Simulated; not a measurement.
Starting geometry of a relaxation: CH3(NH2), start shape: square pyramidal with the centre at the apex.

```xyz
7

C     -0.5651     0.0000     0.5161
N      0.7370     0.0000    -0.0911
H      1.5936     0.0000     0.4441
H      0.8776     0.0000    -1.0913
H     -0.5651     0.9478     0.0741
H     -1.5129     0.0000     0.0741
H     -0.5651    -0.9478     0.0741
```
Charge 0, spin multiplicity 1.

**Question.** What does the optimisation end at, by PBE/def2-TZVP, restricted?

**Answer.** After 11 energy evaluations the energy has fallen by 658.3 kJ/mol and the intended bonds are there, in a shape that is tetrahedral. The end point (Cs): first-order saddle, 660i cm⁻¹. The lowest imaginary mode moves mainly H4, H3. The symmetry of the start probably held the run here.
Followed downhill from there, the structure relaxes by a further 19.87 kJ/mol and now the bonds are those of the previous point, in a shape that is tetrahedral (now against before: sorted bond angles differing by up to 12°; H–C–N–H torsions 58/63/180° against 0/61/119/180°). The end point (Cs): minimum.

Final geometry:
```xyz
7

C     -0.5465     0.0055     0.1589
N      0.8143     0.1823    -0.3582
H      1.4953     0.0392     0.3900
H      1.0152    -0.5275    -1.0651
H     -0.7486     0.7764     0.9168
H     -1.2663     0.1620    -0.6577
H     -0.7634    -0.9807     0.6154
```

Bonds are judged by distance (1.2 times the sum of covalent radii, 1.32 for bridging hydrogen, 1.5 where pieces are held stiffly; atoms across a flat four-ring of two O, N, S or halogen bridges, and doubly bridged s-block atoms, are not joined).
